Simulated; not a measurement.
Input (CCSD(T)/aug-cc-pVDZ):

Input:
```yaml
crystal:
  periodic: [false, false, false]
  atoms:
    - {symbol: N, position_ang: [-0.01174625, 0.81294535, 0.09531191]}
    - {symbol: N, position_ang: [-0.00018216, -0.67601727, -0.08700131]}
    - {symbol: H, position_ang: [-0.81512924, 1.06903052, -0.49699109]}
    - {symbol: H, position_ang: [-0.03991350, -1.09453720, 0.84805997]}
    - {symbol: H, position_ang: [0.93854167, -0.93298988, -0.40924308]}
basis:
  gaussian:
    orbitals: aug-cc-pVDZ
total_charge: -1
magnetization: {spin_polarized: false}
correlation: {method: ccsd_t, electrons: outside_noble_gas}
output: {forces: true}
```

Output:

```
Functional definition: HF
integrals: 0.05 GiB planned
709 factors; integrals over basis functions are off by at most 1.1e-3 eV
mean field: 0.13 GiB planned
mean field evaluation 1: about -3006.6349 eV, gradient 1.9e1 eV
mean field evaluation 2: about -3006.6360 eV, gradient 1.9e1 eV
mean field evaluation 4: about -3007.7500 eV, gradient 3.2e0 eV
mean field evaluation 8: about -3007.7932 eV, gradient 1.5e-1 eV
mean field evaluation 16: about -3007.7852 eV, gradient 7.3e-1 eV
mean field evaluation 32: about -3000.7641 eV, gradient 1.4e-2 eV
mean field -3007.79351623 eV, -110.5343729658 hartree, gradient 2.3e-6 eV, S^2 0.000000; 0 other end points of the search recorded, 0 dependent functions left out
2 core orbitals not correlated
reference -3007.79351623 eV, -110.5343729658 hartree; 7, 7 occupied and 64, 64 virtual orbitals, 709 factors
densities: 0.24 GiB planned
second order -10.73446255 eV of doubles, -0.00000000 eV of singles
coupled cluster: 0.18 GiB planned
cycle   1  -10.78993645 eV  change   -5.5e-2 eV  update   9.5e-2
cycle   2  -11.08094995 eV  change   -2.9e-1 eV  update   2.9e-2
cycle   3  -11.18017043 eV  change   -9.9e-2 eV  update   1.8e-2
cycle   4  -11.17938048 eV  change    7.9e-4 eV  update   6.1e-3
cycle   5  -11.17525115 eV  change    4.1e-3 eV  update   4.1e-3
cycle   6  -11.17594470 eV  change   -6.9e-4 eV  update   2.3e-3
cycle   7  -11.17623851 eV  change   -2.9e-4 eV  update   1.5e-3
cycle   8  -11.17585500 eV  change    3.8e-4 eV  update   8.5e-4
cycle   9  -11.17599209 eV  change   -1.4e-4 eV  update   3.0e-4
cycle  10  -11.17619518 eV  change   -2.0e-4 eV  update   1.2e-4
cycle  11  -11.17609771 eV  change    9.7e-5 eV  update   5.7e-5
cycle  12  -11.17611393 eV  change   -1.6e-5 eV  update   3.1e-5
cycle  13  -11.17612127 eV  change   -7.3e-6 eV  update   1.5e-5
cycle  14  -11.17612372 eV  change   -2.5e-6 eV  update   8.8e-6
cycle  15  -11.17612954 eV  change   -5.8e-6 eV  update   4.0e-6
cycle  16  -11.17613028 eV  change   -7.4e-7 eV  update   1.7e-6
perturbative correction -0.42049292 eV, -0.0154528298 hartree
the calculation of the forces begins
Total energy: -3019.39013943 eV, -110.9605410080 hartree
Atom 0 at    -0.011746     0.812945     0.095312 Å, force     0.168261     0.186498     0.154906 eV/Å
Atom 1 at    -0.000182    -0.676017    -0.087001 Å, force    -0.159219    -0.242795    -0.155103 eV/Å
Atom 2 at    -0.815129     1.069031    -0.496991 Å, force    -0.190826     0.132083    -0.131533 eV/Å
Atom 3 at    -0.039913    -1.094537     0.848060 Å, force    -0.033700    -0.058464     0.225965 eV/Å
Atom 4 at     0.938542    -0.932990    -0.409243 Å, force     0.215484    -0.017323    -0.094234 eV/Å
Dipole moment:     0.077097    -0.648656    -0.023346 e Å
```
